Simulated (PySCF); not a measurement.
CH4O, charge -1, doublet, at the geometry of the source list (a state made from the parent by changing its charge; the spin is typed, not shown lowest) (in this run its highest filled SCF level lies above zero, so its values depend strongly on the basis, on diffuse functions most of all). Base run: PySCF with B3LYP/def2-SV(P).

Here is a job for PySCF.
```python
from pyscf import gto, scf, dft

mol = gto.Mole()
mol.atom = '''
    C    -0.36290000    0.00740000    0.01720000
    O     0.90680000   -0.43770000   -0.39480000
    H    -0.49680000   -0.09510000    1.09940000
    H    -1.08980000   -0.62370000   -0.49020000
    H    -0.53830000    1.05070000   -0.26620000
    H     1.58100000    0.09850000    0.03460000
'''
mol.basis = 'def2-sv(p)'
mol.charge = -1
mol.spin = 1
mol.verbose = 4
mol.build()

mf = dft.UKS(mol)
mf.xc = 'b3lyp'
mf.kernel()
```

Variants of this job, named by their change:

```tsv
change	ΔE vs base (µEh)	fitting functions
base	0.0	-
auxbasis = def2-svp-ri	-6928	152
auxbasis = autoaux	-273	258
exchange = seminumerical (SGX) (with mf = sgx.sgx_fit(mf, auxbasis='def2-universal-jfit'); with mf.with_df.dfj = True)	-391	142
only_dfj = on; auxbasis = def2-universal-jfit	-392	142
auxbasis = def2-tzvp-ri	-333	212
auxbasis = even-tempered beta=1.6	-26.4	396
auxbasis = even-tempered beta=3.0	-1121	183
auxbasis = cc-pvqz-jkfit	-61.8	416
auxbasis = default (with mf = mf.density_fit())	-36.8	224
```

A fitting set is made for a task (jfit for Coulomb, jkfit for Coulomb and exchange, ri for correlation) and for a family of orbital bases.

Open shells are given as the SCF converged; they aren't shown to be the lowest states, and a large step between rows can be another state.
